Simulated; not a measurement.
Geometry (Å), basis def2-TZVP:
```xyz
3

P      0.00517    -0.00153     0.11648
H     -0.05009     1.03292    -0.85965
H     -0.02744    -1.00991    -0.88756
```

Output of a run of the program:

```
Functional definition: HF
integrals: 0.00 GiB planned
428 factors; their error is unknown
mean field: 0.08 GiB planned
mean field evaluation 1: about -9302.5146 eV, gradient 6.4e0 eV
mean field evaluation 2: about -9302.9508 eV, gradient 2.3e0 eV
mean field evaluation 4: about -9303.0339 eV, gradient 2.4e-1 eV
mean field evaluation 8: about -9303.0809 eV, gradient 1.6e-4 eV
mean field -9303.08088220 eV, -341.8819165662 hartree, gradient 1.9e-5 eV, S^2 0.769538; 0 other end points of the search recorded, 0 dependent functions left out
the calculation of the forces begins
reference -9303.08088220 eV, -341.8819165662 hartree; 9, 8 occupied and 40, 41 virtual orbitals, 428 factors
relax step   1: F+E_penalty+E_count = -9303.08088220 eV  Δ(F+E_penalty+E_count) = +0.000e0 eV  max|allowed force component| = 5.747e-1 eV/Å  Δτ_max = 0.0000 Å  (38 SCF iters, accepted)
these checks for a lower state are left out or cut short: starts, cluster_reference, orbital_swaps, neighbouring_geometries, increment
integrals: 0.00 GiB planned
428 factors; their error is unknown
mean field: 0.08 GiB planned
mean field evaluation 16: about -9303.0859 eV, gradient 5.3e-2 eV
mean field -9303.08590164 eV, -341.8821010273 hartree, gradient 6.6e-5 eV, S^2 0.769533; 0 other end points of the search recorded, 0 dependent functions left out
the calculation of the forces begins
reference -9303.08590164 eV, -341.8821010273 hartree; 9, 8 occupied and 40, 41 virtual orbitals, 428 factors
relax step   2: F+E_penalty+E_count = -9303.08590164 eV  Δ(F+E_penalty+E_count) = -5.019e-3 eV  max|allowed force component| = 1.479e-1 eV/Å  Δτ_max = 0.0230 Å  (30 SCF iters, accepted)
these checks for a lower state are left out or cut short: starts, cluster_reference, orbital_swaps, neighbouring_geometries, increment
integrals: 0.00 GiB planned
428 factors; their error is unknown
mean field: 0.08 GiB planned
mean field -9303.08777554 eV, -341.8821698916 hartree, gradient 6.7e-5 eV, S^2 0.769489; 0 other end points of the search recorded, 0 dependent functions left out
the calculation of the forces begins
reference -9303.08777554 eV, -341.8821698916 hartree; 9, 8 occupied and 40, 41 virtual orbitals, 428 factors
relax step   3: F+E_penalty+E_count = -9303.08777554 eV  Δ(F+E_penalty+E_count) = -1.874e-3 eV  max|allowed force component| = 1.186e-2 eV/Å  Δτ_max = 0.0133 Å  (33 SCF iters, accepted)
these checks for a lower state are left out or cut short: starts, cluster_reference, orbital_swaps, neighbouring_geometries, increment
integrals: 0.00 GiB planned
428 factors; their error is unknown
mean field: 0.08 GiB planned
mean field -9303.08778519 eV, -341.8821702462 hartree, gradient 2.5e-5 eV, S^2 0.769485; 0 other end points of the search recorded, 0 dependent functions left out
the calculation of the forces begins
reference -9303.08778519 eV, -341.8821702462 hartree; 9, 8 occupied and 40, 41 virtual orbitals, 428 factors
relax step   4: F+E_penalty+E_count = -9303.08778519 eV  Δ(F+E_penalty+E_count) = -9.648e-6 eV  max|allowed force component| = 3.996e-5 eV/Å  Δτ_max = 0.0009 Å  (23 SCF iters, accepted)
integrals: 0.00 GiB planned
428 factors; their error is unknown
mean field: 0.08 GiB planned
mean field evaluation 32: about -9303.0878 eV, gradient 2.5e-5 eV
mean field -9303.08778519 eV, -341.8821702462 hartree, gradient 2.5e-5 eV, S^2 0.769485; 1 other end points of the search recorded, 0 dependent functions left out
the calculation of the forces begins
reference -9303.08778519 eV, -341.8821702462 hartree; 9, 8 occupied and 40, 41 virtual orbitals, 428 factors
Total energy: -9303.08778519 eV, -341.8821702462 hartree
Atom 0 at     0.004380    -0.001300     0.098716 Å, force    -0.000001     0.000000    -0.000023 eV/Å
Atom 1 at    -0.049766     1.038897    -0.850682 Å, force     0.000000     0.000040     0.000012 eV/Å
Atom 2 at    -0.026974    -1.016118    -0.878761 Å, force     0.000001    -0.000040     0.000011 eV/Å
Dipole moment:    -0.006296     0.001869    -0.141890 e Å
```

Q: Write an input that produces this run.

A: One answer among several that fit: 
Input:
```yaml
crystal:
  periodic: [false, false, false]
  atoms:
    - {symbol: P, position_ang: [0.00516854, -0.00153424, 0.11648047]}
    - {symbol: H, position_ang: [-0.05009241, 1.03292111, -0.85964720]}
    - {symbol: H, position_ang: [-0.02743573, -1.00990756, -0.88755990]}
basis:
  gaussian:
    orbitals: def2-TZVP
hamiltonian:
  xc: {name: HF}
magnetization: {spin_polarized: true, initial_magnetization: 1}
relax: {f_tol: 0.003, max_steps: 100}
```
